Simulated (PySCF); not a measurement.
A species of formula C3H7N has this rotational fingerprint, computed with PySCF 2.14.0, PBE0-D3(BJ)/def2-TZVP geometry optimisation, gas phase:

* Rotational constants: A = 16401, B = 6685, C = 5837 MHz
* Dipole components: |μa| = 0.49 D, |μb| = 0.81 D, |μc| = 0.72 D
* Inertial defect: -19.84 u·Å²
* κ: -0.84

Question: Which structure is it? (One computed conformer of each.)
A. `[CH2:1]=[CH:2][CH2:3][NH2:4]` with C1–C2–C3–N4 -125°, C2–C3–N4–H -174° and 67°
B. `[NH2:1][CH:2]1[CH2:3][CH2:4]1` with H–N1–C2–C3 21° and 141°
C. `C1CNC1` (azetidine)

Answer: B. It is NC1CC1, an asymmetric top. The candidates at the same level (rigid rotor, commonest isotopes):

```
SMILES  A (MHz)  B (MHz)  C (MHz)  μa (D)  μb (D)  μc (D)  Δ (u·Å²)  point group                        rotor
 C=CCN    25400     4295     4180    0.36    0.82    0.90    -16.67           C1  near-prolate asymmetric top
NC1CC1    16401     6685     5837    0.49    0.81    0.72    -19.84            –               asymmetric top
C1CNC1    11621    11529     6698    0.35    0.00    1.19    -11.87           Cs   near-oblate asymmetric top
```

`C=CCN` has A 55 % too high; `C1CNC1` has B 72 % too high. No structure here is proved a minimum.

Time and hardware: 3 timed runs behind this (PBE0-D3(BJ)/def2-TZVP geometry optimisation; inputs of 11 atoms) needed 32 to 46 s of wall time each, on one thread of Arm Neoverse V1 or Arm Neoverse V2. The hosts were shared, so the times are rough.
